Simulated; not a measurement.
Nudged elastic band run: BH8NSi

The input (input.yaml):

```yaml
crystal:
  periodic: [false, false, false]
  atoms:
    - { symbol: B, position_ang: [0.222972, -0.429944, 0.387484] }
    - { symbol: "N", position_ang: [0.061738, -1.218264, 1.522944] }
    - { symbol: H, position_ang: [-0.835255, -1.404421, 1.952222] }
    - { symbol: H, position_ang: [0.835834, -1.655704, 2.004869] }
    - { symbol: H, position_ang: [1.327835, -0.259776, -0.050454] }
    - { symbol: H, position_ang: [-0.752387, 0.052695, -0.122846] }
    - { symbol: Si, position_ang: [-0.463414, 3.173854, 0.987272] }
    - { symbol: H, position_ang: [-1.875345, 2.900785, 0.606396] }
    - { symbol: H, position_ang: [-0.352439, 4.576739, 1.476686] }
    - { symbol: H, position_ang: [0.422157, 2.992212, -0.191717] }
    - { symbol: H, position_ang: [-0.050597, 2.244825, 2.074045] }
basis:
  gaussian: { orbitals: "6-31G*" }
hamiltonian:
  xc: r2scan
  dispersion: d4
neb:
  order_check: false
  images: 5
  f_tol: 0.05
  max_iterations: 60
  final_atoms:
    - { symbol: B, position_ang: [0.05908361, 0.48485241, 0.34179245] }
    - { symbol: "N", position_ang: [-0.2084192, -0.23110227, 1.80458927] }
    - { symbol: H, position_ang: [-0.09527683, -1.24436658, 1.74151558] }
    - { symbol: H, position_ang: [0.44378896, 0.10807131, 2.51355441] }
    - { symbol: H, position_ang: [1.195137, 0.18156301, 0.04525624] }
    - { symbol: H, position_ang: [-0.76222758, -0.00473622, -0.40400194] }
    - { symbol: Si, position_ang: [-0.17939146, 2.4844638, 0.55725858] }
    - { symbol: H, position_ang: [-1.54841725, 2.89059023, 1.03910904] }
    - { symbol: H, position_ang: [0.74698749, 3.10442072, 1.571754] }
    - { symbol: H, position_ang: [0.04325657, 3.24667159, -0.70952087] }
    - { symbol: H, position_ang: [-1.15342232, -0.04742701, 2.14559423] }
  initial_path:
    images:
      - { positions_ang: [[0.222972, -0.429944, 0.387484], [0.061738, -1.218264, 1.522944], [-0.835255, -1.404421, 1.952222], [0.835834, -1.655704, 2.004869], [1.327835, -0.259776, -0.050454], [-0.752387, 0.052695, -0.122846], [-0.463414, 3.173854, 0.987272], [-1.875345, 2.900785, 0.606396], [-0.352439, 4.576739, 1.476686], [0.422157, 2.992212, -0.191717], [-0.050597, 2.244825, 2.074045]] }
      - { positions_ang: [[0.16085234, -0.27680807, 0.25035175], [0.03278278, -0.82097346, 1.64005007], [-0.86265388, -1.04191946, 2.09054758], [0.83480651, -1.02614608, 2.15001517], [1.2471864, -0.15605833, -0.22853963], [-0.826256, 0.04930805, -0.29922119], [-0.40187371, 2.82359074, 0.90405373], [-1.79263737, 2.78967012, 0.53667623], [-0.27216726, 3.76600645, 1.7137486], [0.51392826, 3.00066356, -0.08696242], [-0.09286905, 1.86566748, 1.97618112]] }
      - { positions_ang: [[0.09873267, -0.12367215, 0.1132195], [0.00382755, -0.42368292, 1.75715614], [-0.89005277, -0.67941791, 2.22887315], [0.83377901, -0.39658816, 2.29516134], [1.16653779, -0.05234067, -0.40662527], [-0.90012501, 0.0459211, -0.47559637], [-0.34033342, 2.47332749, 0.82083546], [-1.70992975, 2.67855524, 0.46695645], [-0.19189551, 2.9552739, 1.9508112], [0.60569951, 3.00911513, 0.01779216], [-0.13514109, 1.48650995, 1.87831725]] }
      - { positions_ang: [[0.03661301, 0.02946378, -0.02391276], [-0.02512767, -0.02639238, 1.8742622], [-0.91745165, -0.31691637, 2.36719873], [0.83275152, 0.23296976, 2.4403075], [1.08588919, 0.051377, -0.5847109], [-0.97399401, 0.04253415, -0.65197156], [-0.27879313, 2.12306423, 0.7376172], [-1.62722212, 2.56744037, 0.39723668], [-0.11162377, 2.14454135, 2.1878738], [0.69747077, 3.01756669, 0.12254674], [-0.17741314, 1.10735243, 1.78045337]] }
      - { positions_ang: [[0.04410321, 0.18125999, 0.09798898], [-0.08622485, -0.09462901, 1.85103789], [-0.64339338, -0.62606644, 2.15863768], [0.70309733, 0.19133694, 2.46472314], [1.12230513, 0.09477234, -0.37472185], [-0.9034052, 0.02677736, -0.56931502], [-0.24565924, 2.24353076, 0.67749766], [-1.60095383, 2.67515699, 0.61119413], [0.17457999, 2.46450114, 1.98250054], [0.47939937, 3.09393499, -0.15480913], [-0.50274953, 0.72242595, 1.90216699]] }
      - { positions_ang: [[0.05159341, 0.3330562, 0.21989071], [-0.14732202, -0.16286564, 1.82781358], [-0.3693351, -0.93521651, 1.95007663], [0.57344315, 0.14970412, 2.48913877], [1.15872106, 0.13816768, -0.1647328], [-0.83281639, 0.01102057, -0.48665848], [-0.21252535, 2.36399728, 0.61737812], [-1.57468554, 2.78287361, 0.82515159], [0.46078374, 2.78446093, 1.77712727], [0.26132797, 3.17030329, -0.432165], [-0.82808593, 0.33749947, 2.02388061]] }
      - { positions_ang: [[0.05908361, 0.48485241, 0.34179245], [-0.2084192, -0.23110227, 1.80458927], [-0.09527683, -1.24436658, 1.74151558], [0.44378896, 0.10807131, 2.51355441], [1.195137, 0.18156301, 0.04525624], [-0.76222758, -0.00473622, -0.40400194], [-0.17939146, 2.4844638, 0.55725858], [-1.54841725, 2.89059023, 1.03910904], [0.74698749, 3.10442072, 1.571754], [0.04325657, 3.24667159, -0.70952087], [-1.15342232, -0.04742701, 2.14559423]] }
```

Launched with:

```bash
$ dft run input.yaml --threads 1 --pin off --max-ram 2048MiB --backend cpu --events-out ev --progress --plain --runs-dir out
```

Output, in part (warnings, iteration lines, the closing report on the highest movable image, with atoms numbered from 0):

```
NEB end point (image 0): max|allowed force component| = 2.356e-2 eV/Å (the criterion of neb.relax_end_points is 1.000e-2)
NEB end point (image 6): max|allowed force component| = 1.159e-3 eV/Å (the criterion of neb.relax_end_points is 1.000e-2)
NEB iter   1: max|band force component| = 1.668e1 eV/Å  barrier→ = 5.3637 eV  barrier← = 5.2146 eV  Δτ_max = 0.1985 Å  (177 SCF iters)
NEB iter   2: max|band force component| = 3.420e0 eV/Å  barrier→ = 2.8210 eV  barrier← = 2.6719 eV  Δτ_max = 0.2000 Å  (155 SCF iters)
NEB iter   3: max|band force component| = 2.845e0 eV/Å  barrier→ = 2.2965 eV  barrier← = 2.1475 eV  Δτ_max = 0.2000 Å  (137 SCF iters)
NEB iter   4: max|band force component| = 1.258e0 eV/Å  barrier→ = 2.2140 eV  barrier← = 2.0649 eV  Δτ_max = 0.1952 Å  (134 SCF iters)
NEB iter   5: max|band force component| = 9.963e-1 eV/Å  barrier→ = 2.5347 eV  barrier← = 2.3857 eV  Δτ_max = 0.1948 Å  (135 SCF iters)
NEB iter   6: max|band force component| = 7.229e-1 eV/Å  barrier→ = 2.5695 eV  barrier← = 2.4204 eV  Δτ_max = 0.1997 Å  (136 SCF iters)
NEB iter   7: max|band force component| = 1.006e0 eV/Å  barrier→ = 2.6180 eV  barrier← = 2.4689 eV  Δτ_max = 0.1000 Å  (136 SCF iters)
NEB iter   8: max|band force component| = 1.111e0 eV/Å  barrier→ = 2.5256 eV  barrier← = 2.3765 eV  Δτ_max = 0.0502 Å  (138 SCF iters)
NEB iter   9: max|band force component| = 1.081e0 eV/Å  barrier→ = 2.4535 eV  barrier← = 2.3044 eV  Δτ_max = 0.0498 Å  (138 SCF iters)
NEB iter  10: max|band force component| = 8.603e-1 eV/Å  barrier→ = 2.3526 eV  barrier← = 2.2036 eV  Δτ_max = 0.0500 Å  (138 SCF iters)
NEB iter  11: max|band force component| = 9.652e-1 eV/Å  barrier→ = 2.2537 eV  barrier← = 2.1047 eV  Δτ_max = 0.0999 Å  (138 SCF iters)
NEB iter  12: max|band force component| = 2.683e0 eV/Å  barrier→ = 2.0897 eV  barrier← = 1.9406 eV  Δτ_max = 0.0483 Å  (138 SCF iters)
NEB iter  13: max|band force component| = 9.003e-1 eV/Å  barrier→ = 1.8786 eV  barrier← = 1.7295 eV  Δτ_max = 0.1003 Å  (123 SCF iters)
NEB iter  14: max|band force component| = 8.348e-1 eV/Å  barrier→ = 1.6478 eV  barrier← = 1.4988 eV  Δτ_max = 0.1003 Å  (130 SCF iters)
NEB iter  15: max|band force component| = 7.811e-1 eV/Å  barrier→ = 1.7304 eV  barrier← = 1.5813 eV  Δτ_max = 0.1004 Å  (129 SCF iters)
NEB iter  16: max|band force component| = 9.565e-1 eV/Å  barrier→ = 1.8641 eV  barrier← = 1.7150 eV  Δτ_max = 0.0502 Å  (130 SCF iters)
NEB iter  17: max|band force component| = 6.570e-1 eV/Å  barrier→ = 1.8822 eV  barrier← = 1.7331 eV  Δτ_max = 0.1018 Å  (137 SCF iters)
NEB iter  18: max|band force component| = 1.011e0 eV/Å  barrier→ = 2.0792 eV  barrier← = 1.9301 eV  CI = image 3  Δτ_max = 0.1985 Å  (133 SCF iters)
NEB iter  19: max|band force component| = 1.726e0 eV/Å  barrier→ = 2.3330 eV  barrier← = 2.1840 eV  CI = image 3  Δτ_max = 0.1004 Å  (137 SCF iters)
NEB iter  20: max|band force component| = 1.146e0 eV/Å  barrier→ = 2.1966 eV  barrier← = 2.0475 eV  CI = image 3  Δτ_max = 0.1964 Å  (133 SCF iters)
NEB iter  21: max|band force component| = 5.984e-1 eV/Å  barrier→ = 2.0669 eV  barrier← = 1.9178 eV  CI = image 3  Δτ_max = 0.1403 Å  (132 SCF iters)
NEB iter  22: max|band force component| = 2.167e-1 eV/Å  barrier→ = 2.0310 eV  barrier← = 1.8819 eV  CI = image 3  Δτ_max = 0.1120 Å  (132 SCF iters)
NEB iter  23: max|band force component| = 2.049e-1 eV/Å  barrier→ = 2.0118 eV  barrier← = 1.8627 eV  CI = image 3  Δτ_max = 0.0878 Å  (132 SCF iters)
NEB iter  24: max|band force component| = 1.946e-1 eV/Å  barrier→ = 1.9930 eV  barrier← = 1.8439 eV  CI = image 3  Δτ_max = 0.0439 Å  (136 SCF iters)
NEB iter  25: max|band force component| = 1.632e-1 eV/Å  barrier→ = 1.9892 eV  barrier← = 1.8401 eV  CI = image 3  Δτ_max = 0.0439 Å  (137 SCF iters)
NEB iter  26: max|band force component| = 1.606e-1 eV/Å  barrier→ = 1.9808 eV  barrier← = 1.8317 eV  CI = image 3  Δτ_max = 0.0878 Å  (137 SCF iters)
NEB iter  27: max|band force component| = 1.366e-1 eV/Å  barrier→ = 1.9653 eV  barrier← = 1.8163 eV  CI = image 3  Δτ_max = 0.1756 Å  (131 SCF iters)
NEB iter  28: max|band force component| = 1.967e-1 eV/Å  barrier→ = 1.9427 eV  barrier← = 1.7937 eV  CI = image 3  Δτ_max = 0.0880 Å  (131 SCF iters)
NEB iter  29: max|band force component| = 2.778e-1 eV/Å  barrier→ = 1.9361 eV  barrier← = 1.7870 eV  CI = image 3  Δτ_max = 0.0440 Å  (134 SCF iters)
NEB iter  30: max|band force component| = 1.277e-1 eV/Å  barrier→ = 1.9345 eV  barrier← = 1.7854 eV  CI = image 3  Δτ_max = 0.0882 Å  (136 SCF iters)
NEB iter  31: max|band force component| = 1.247e-1 eV/Å  barrier→ = 1.9330 eV  barrier← = 1.7839 eV  CI = image 3  Δτ_max = 0.0882 Å  (135 SCF iters)
NEB iter  32: max|band force component| = 1.432e-1 eV/Å  barrier→ = 1.9321 eV  barrier← = 1.7830 eV  CI = image 3  Δτ_max = 0.1738 Å  (134 SCF iters)
NEB iter  33: max|band force component| = 1.197e-1 eV/Å  barrier→ = 1.9318 eV  barrier← = 1.7827 eV  CI = image 3  Δτ_max = 0.1735 Å  (130 SCF iters)
NEB iter  34: max|band force component| = 1.790e-1 eV/Å  barrier→ = 1.9317 eV  barrier← = 1.7826 eV  CI = image 3  Δτ_max = 0.0877 Å  (134 SCF iters)
NEB iter  35: max|band force component| = 2.213e-1 eV/Å  barrier→ = 1.9316 eV  barrier← = 1.7825 eV  CI = image 3  Δτ_max = 0.0438 Å  (134 SCF iters)
NEB iter  36: max|band force component| = 1.808e-1 eV/Å  barrier→ = 1.9315 eV  barrier← = 1.7824 eV  CI = image 3  Δτ_max = 0.0440 Å  (126 SCF iters)
NEB iter  37: max|band force component| = 1.783e-1 eV/Å  barrier→ = 1.9315 eV  barrier← = 1.7824 eV  CI = image 3  Δτ_max = 0.0876 Å  (120 SCF iters)
NEB iter  38: max|band force component| = 1.641e-1 eV/Å  barrier→ = 1.9315 eV  barrier← = 1.7824 eV  CI = image 3  Δτ_max = 0.1740 Å  (123 SCF iters)
NEB iter  39: max|band force component| = 1.073e-1 eV/Å  barrier→ = 1.9315 eV  barrier← = 1.7824 eV  CI = image 3  Δτ_max = 0.0982 Å  (123 SCF iters)
NEB iter  40: max|band force component| = 1.015e-1 eV/Å  barrier→ = 1.9315 eV  barrier← = 1.7824 eV  CI = image 3  Δτ_max = 0.0105 Å  (123 SCF iters)
NEB iter  41: max|band force component| = 5.003e-2 eV/Å  barrier→ = 1.9315 eV  barrier← = 1.7824 eV  CI = image 3  Δτ_max = 0.0191 Å  (113 SCF iters)
NEB iter  42: max|band force component| = 3.367e-2 eV/Å  barrier→ = 1.9315 eV  barrier← = 1.7824 eV  CI = image 3  Δτ_max = 0.0000 Å  (234 SCF iters)
Total energy: -10169.64975766 eV, -373.7277353577 hartree
Atom 0 at     0.200923     0.341464     0.491471 Å, force    -0.000466     0.000862     0.000821 eV/Å
Atom 1 at    -0.140231    -0.465166     1.800789 Å, force    -0.001330     0.000439     0.002305 eV/Å
Atom 2 at    -0.923899    -1.103352     1.781149 Å, force     0.000239    -0.000423    -0.001079 eV/Å
Atom 3 at     0.622774    -0.767758     2.390750 Å, force     0.000592     0.000222    -0.000583 eV/Å
Atom 4 at     1.378194     0.506386     0.302369 Å, force     0.000314     0.000172    -0.000434 eV/Å
Atom 5 at    -0.511063     0.092220    -0.446664 Å, force     0.000136    -0.000070     0.000501 eV/Å
Atom 6 at    -0.365849     2.479600     0.732291 Å, force     0.000210    -0.000751     0.000047 eV/Å
Atom 7 at    -1.815346     2.821906     0.857800 Å, force     0.000153     0.000111     0.000131 eV/Å
Atom 8 at     0.374717     3.308121     1.731921 Å, force     0.000113    -0.000132    -0.000041 eV/Å
Atom 9 at     0.089072     2.877409    -0.628134 Å, force    -0.000093    -0.000018     0.000090 eV/Å
Atom 10 at    -0.368195     0.882171     1.633160 Å, force     0.000133    -0.000412    -0.001759 eV/Å
Dipole moment:    -0.069749    -0.345276     0.367757 e Å
```

The forces met the threshold. Neighbouring images differ by up to 1.7 eV, so the band resolves the path poorly. A vibrational analysis at the climbing image gives one clearly imaginary mode, 1366i cm⁻¹: a first-order saddle point. The orbitals stay closed-shell, which can raise the energy where a bond breaks towards radicals; this wasn't checked here.

Final band (atoms are numbered from 1 in the order of the input):

```tsv
image	path coordinate (Å)	energy (eV)	Si7–H11 (Å)	B1–Si7 (Å)	N2–H11 (Å)
0	0.00	0.00	1.49	3.72	3.51
1	1.24	0.01	1.49	3.73	3.17
2	2.49	0.21	1.48	3.11	2.42
3	3.73	1.93	1.83	2.23	1.38
4	4.58	0.50	2.55	2.04	1.01
5	5.44	0.21	2.94	2.02	1.02
6	6.29	0.15	3.14	2.03	1.02
```

Run time: 4.3 min on 1 thread of AMD EPYC 9R45 96-Core Processor (Zen 5), with other jobs on the host, peak memory 0.15 GiB.
